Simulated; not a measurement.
Geometry optimisation of C₃H₄OS (`C#CS(C)=O`).

```yaml
crystal:
  periodic: [false, false, false]
  atoms:
    - {symbol: C, position_ang: [-2.203127, 0.140888, 0.863724]}
    - {symbol: C, position_ang: [-1.158161, 0.336889, 0.250719]}
    - {symbol: S, position_ang: [0.224761, 0.923171, -0.684334]}
    - {symbol: C, position_ang: [1.200117, -0.639656, -0.509797]}
    - {symbol: O, position_ang: [0.958367, 1.985893, 0.097277]}
    - {symbol: H, position_ang: [-3.117199, -0.057101, 1.408996]}
    - {symbol: H, position_ang: [1.393172, -0.798486, 0.567242]}
    - {symbol: H, position_ang: [0.644135, -1.484639, -0.959320]}
    - {symbol: H, position_ang: [2.146535, -0.453060, -1.051506]}
basis:
  gaussian: {orbitals: def2-TZVP}
hamiltonian: {xc: pbe0, dispersion: d4}
relax: {f_tol: 0.005, max_steps: 150}
```

```sh
$ dft run in.yaml --threads 2 --pin off --events-out ev --progress --plain
```

Shortened log:

```
Functional definition: PBE0
mean field -16047.77194541 eV, -589.7447414235 hartree, gradient 1.7e-5 eV, S^2 0.000000; 0 other end points of the search recorded, 0 dependent functions left out
relax step   1: F+E_penalty+E_count = -16047.93387561 eV  Δ(F+E_penalty+E_count) = +0.000e0 eV  max|allowed force component| = 1.466e0 eV/Å  Δτ_max = 0.0000 Å  (31 SCF iters, accepted)
mean field -16047.87183694 eV, -589.7484123694 hartree, gradient 1.1e-5 eV, S^2 0.000000; 0 other end points of the search recorded, 0 dependent functions left out
relax step   2: F+E_penalty+E_count = -16048.03532199 eV  Δ(F+E_penalty+E_count) = -1.014e-1 eV  max|allowed force component| = 9.530e-1 eV/Å  Δτ_max = 0.0530 Å  (34 SCF iters, accepted)
mean field -16047.89686877 eV, -589.7493322721 hartree, gradient 9.3e-6 eV, S^2 0.000000; 0 other end points of the search recorded, 0 dependent functions left out
relax step   3: F+E_penalty+E_count = -16048.06108367 eV  Δ(F+E_penalty+E_count) = -2.576e-2 eV  max|allowed force component| = 1.528e-1 eV/Å  Δτ_max = 0.0239 Å  (35 SCF iters, accepted)
mean field -16047.89786188 eV, -589.7493687682 hartree, gradient 9.3e-6 eV, S^2 0.000000; 0 other end points of the search recorded, 0 dependent functions left out
relax step   4: F+E_penalty+E_count = -16048.06227683 eV  Δ(F+E_penalty+E_count) = -1.193e-3 eV  max|allowed force component| = 7.510e-2 eV/Å  Δτ_max = 0.0134 Å  (34 SCF iters, accepted)
mean field -16047.89801817 eV, -589.7493745119 hartree, gradient 8.8e-6 eV, S^2 0.000000; 0 other end points of the search recorded, 0 dependent functions left out
relax step   5: F+E_penalty+E_count = -16048.06240152 eV  Δ(F+E_penalty+E_count) = -1.247e-4 eV  max|allowed force component| = 1.801e-1 eV/Å  Δτ_max = 0.0202 Å  (34 SCF iters, accepted)
mean field -16047.89891490 eV, -589.7494074660 hartree, gradient 9.3e-6 eV, S^2 0.000000; 0 other end points of the search recorded, 0 dependent functions left out
relax step   6: F+E_penalty+E_count = -16048.06333579 eV  Δ(F+E_penalty+E_count) = -9.343e-4 eV  max|allowed force component| = 4.297e-2 eV/Å  Δτ_max = 0.0083 Å  (36 SCF iters, accepted)
mean field -16047.89918145 eV, -589.7494172615 hartree, gradient 9.2e-6 eV, S^2 0.000000; 0 other end points of the search recorded, 0 dependent functions left out
relax step   7: F+E_penalty+E_count = -16048.06365333 eV  Δ(F+E_penalty+E_count) = -3.175e-4 eV  max|allowed force component| = 3.695e-2 eV/Å  Δτ_max = 0.0162 Å  (33 SCF iters, accepted)
mean field -16047.89930412 eV, -589.7494217696 hartree, gradient 8.9e-6 eV, S^2 0.000000; 0 other end points of the search recorded, 0 dependent functions left out
relax step   8: F+E_penalty+E_count = -16048.06378903 eV  Δ(F+E_penalty+E_count) = -1.357e-4 eV  max|allowed force component| = 3.505e-2 eV/Å  Δτ_max = 0.0218 Å  (33 SCF iters, accepted)
mean field -16047.89940679 eV, -589.7494255426 hartree, gradient 9.3e-6 eV, S^2 0.000000; 0 other end points of the search recorded, 0 dependent functions left out
relax step   9: F+E_penalty+E_count = -16048.06391613 eV  Δ(F+E_penalty+E_count) = -1.271e-4 eV  max|allowed force component| = 1.344e-2 eV/Å  Δτ_max = 0.0062 Å  (35 SCF iters, accepted)
mean field -16047.89940920 eV, -589.7494256313 hartree, gradient 9.2e-6 eV, S^2 0.000000; 0 other end points of the search recorded, 0 dependent functions left out
relax step  10: F+E_penalty+E_count = -16048.06392498 eV  Δ(F+E_penalty+E_count) = -8.853e-6 eV  max|allowed force component| = 2.950e-3 eV/Å  Δτ_max = 0.0017 Å  (35 SCF iters, accepted)
mean field -16047.89940920 eV, -589.7494256313 hartree, gradient 9.2e-6 eV, S^2 0.000000; 1 other end points of the search recorded, 0 dependent functions left out
Total energy: -16048.06395287 eV, -589.7554724994 hartree
Atom 0 at    -2.146943     0.122819     0.836645 Å, force    -0.001762    -0.000829     0.000651 eV/Å
Atom 1 at    -1.125177     0.383310     0.257525 Å, force     0.002730    -0.000287    -0.000581 eV/Å
Atom 2 at     0.233761     0.915755    -0.670837 Å, force     0.002950     0.002737     0.000104 eV/Å
Atom 3 at     1.163086    -0.617569    -0.488759 Å, force    -0.002311     0.001048     0.001309 eV/Å
Atom 4 at     0.957960     1.958458     0.074025 Å, force    -0.001440    -0.000959    -0.000934 eV/Å
Atom 5 at    -3.042607    -0.113910     1.363170 Å, force    -0.000269     0.000017     0.000261 eV/Å
Atom 6 at     1.362095    -0.785871     0.568928 Å, force     0.000075    -0.000219     0.000552 eV/Å
Atom 7 at     0.591455    -1.438826    -0.922214 Å, force    -0.000427    -0.001977    -0.000573 eV/Å
Atom 8 at     2.094971    -0.470267    -1.035481 Å, force     0.000455     0.000470    -0.000790 eV/Å
Dipole moment:    -0.260674    -0.723675    -0.103162 e Å
```

Hardware: 2 threads of a server CPU on a shared host. Wall time 36 s, peak host memory 0.46 GiB.
